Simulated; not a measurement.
Breaking the Si1–O2 bond in SiO (multiplicity 1 held). Energies count from the point at 1.513 Å.


R- and RO- levels are restricted; in cc, def2 and unpolarised 6-31G sets they are followed outwards from rest. Unrestricted levels (U-) break spin symmetry where that is lower. Active spaces are followed from rest. Levels need not reach the same state.

Correlated levels freeze the cores.

Run with Gaussian orbitals. Each number belongs to the level named beside it.

Energies in eV.

```json
[
 {"R (Å)": "1.211", "R-B3LYP/cc-pV(T+d)Z": "4.99", "U-wB97X-V/cc-pV(T+d)Z": "4.95", "R-MP2/cc-pV(T+d)Z": "5.29", "CASSCF(10,8)/cc-pV(T+d)Z": "5.25", "FIC-MRCISD+Q on CASSCF(10,8)/cc-pV(T+d)Z": "5.18"},
 {"R (Å)": "1.362", "R-B3LYP/cc-pV(T+d)Z": "0.88", "U-wB97X-V/cc-pV(T+d)Z": "0.84", "R-MP2/cc-pV(T+d)Z": "1.02", "CASSCF(10,8)/cc-pV(T+d)Z": "0.99", "FIC-MRCISD+Q on CASSCF(10,8)/cc-pV(T+d)Z": "0.96"},
 {"R (Å)": "1.513", "R-B3LYP/cc-pV(T+d)Z": "0.00", "U-wB97X-V/cc-pV(T+d)Z": "0.00", "R-MP2/cc-pV(T+d)Z": "0.00", "CASSCF(10,8)/cc-pV(T+d)Z": "0.00", "FIC-MRCISD+Q on CASSCF(10,8)/cc-pV(T+d)Z": "0.00"},
 {"R (Å)": "1.664", "R-B3LYP/cc-pV(T+d)Z": "0.53", "U-wB97X-V/cc-pV(T+d)Z": "0.61", "R-MP2/cc-pV(T+d)Z": "0.39", "CASSCF(10,8)/cc-pV(T+d)Z": "0.47", "FIC-MRCISD+Q on CASSCF(10,8)/cc-pV(T+d)Z": "0.46"},
 {"R (Å)": "1.816", "R-B3LYP/cc-pV(T+d)Z": "1.62", "U-wB97X-V/cc-pV(T+d)Z": "1.82", "R-MP2/cc-pV(T+d)Z": "1.34", "CASSCF(10,8)/cc-pV(T+d)Z": "1.51", "FIC-MRCISD+Q on CASSCF(10,8)/cc-pV(T+d)Z": "1.46"},
 {"R (Å)": "2.043", "R-B3LYP/cc-pV(T+d)Z": "3.50", "U-wB97X-V/cc-pV(T+d)Z": "3.92", "R-MP2/cc-pV(T+d)Z": "3.15", "CASSCF(10,8)/cc-pV(T+d)Z": "3.30", "FIC-MRCISD+Q on CASSCF(10,8)/cc-pV(T+d)Z": "3.16"},
 {"R (Å)": "2.270", "R-B3LYP/cc-pV(T+d)Z": "5.25", "U-wB97X-V/cc-pV(T+d)Z": "5.37", "R-MP2/cc-pV(T+d)Z": "6.14", "CASSCF(10,8)/cc-pV(T+d)Z": "4.91", "FIC-MRCISD+Q on CASSCF(10,8)/cc-pV(T+d)Z": "4.63"},
 {"R (Å)": "2.648", "R-B3LYP/cc-pV(T+d)Z": "7.55", "U-wB97X-V/cc-pV(T+d)Z": "6.90", "R-MP2/cc-pV(T+d)Z": "9.86", "CASSCF(10,8)/cc-pV(T+d)Z": "6.73", "FIC-MRCISD+Q on CASSCF(10,8)/cc-pV(T+d)Z": "6.32"},
 {"R (Å)": "3.026", "R-B3LYP/cc-pV(T+d)Z": "9.15", "U-wB97X-V/cc-pV(T+d)Z": "7.64", "R-MP2/cc-pV(T+d)Z": "11.32", "CASSCF(10,8)/cc-pV(T+d)Z": "7.60", "FIC-MRCISD+Q on CASSCF(10,8)/cc-pV(T+d)Z": "7.23"},
 {"R (Å)": "3.480", "R-B3LYP/cc-pV(T+d)Z": "10.37", "U-wB97X-V/cc-pV(T+d)Z": "8.01", "R-MP2/cc-pV(T+d)Z": "12.11", "CASSCF(10,8)/cc-pV(T+d)Z": "7.92", "FIC-MRCISD+Q on CASSCF(10,8)/cc-pV(T+d)Z": "7.83"},
 {"R (Å)": "4.086", "R-B3LYP/cc-pV(T+d)Z": "11.01", "U-wB97X-V/cc-pV(T+d)Z": "8.16", "R-MP2/cc-pV(T+d)Z": "12.50", "CASSCF(10,8)/cc-pV(T+d)Z": "7.95", "FIC-MRCISD+Q on CASSCF(10,8)/cc-pV(T+d)Z": "7.88"},
 {"R (Å)": "4.842", "R-B3LYP/cc-pV(T+d)Z": "11.30", "U-wB97X-V/cc-pV(T+d)Z": "8.20", "R-MP2/cc-pV(T+d)Z": "12.63", "CASSCF(10,8)/cc-pV(T+d)Z": "7.97", "FIC-MRCISD+Q on CASSCF(10,8)/cc-pV(T+d)Z": "7.91"},
 {"R (Å)": "6.053", "R-B3LYP/cc-pV(T+d)Z": "11.47", "U-wB97X-V/cc-pV(T+d)Z": "8.21", "R-MP2/cc-pV(T+d)Z": "12.67", "CASSCF(10,8)/cc-pV(T+d)Z": "7.98", "FIC-MRCISD+Q on CASSCF(10,8)/cc-pV(T+d)Z": "7.92"}
]
```

Doubts at one or more of the structures used: a restricted determinant that unrestricted orbitals would lower (R-B3LYP/cc-pV(T+d)Z, R-MP2/cc-pV(T+d)Z); a spin-contaminated determinant (U-wB97X-V/cc-pV(T+d)Z).
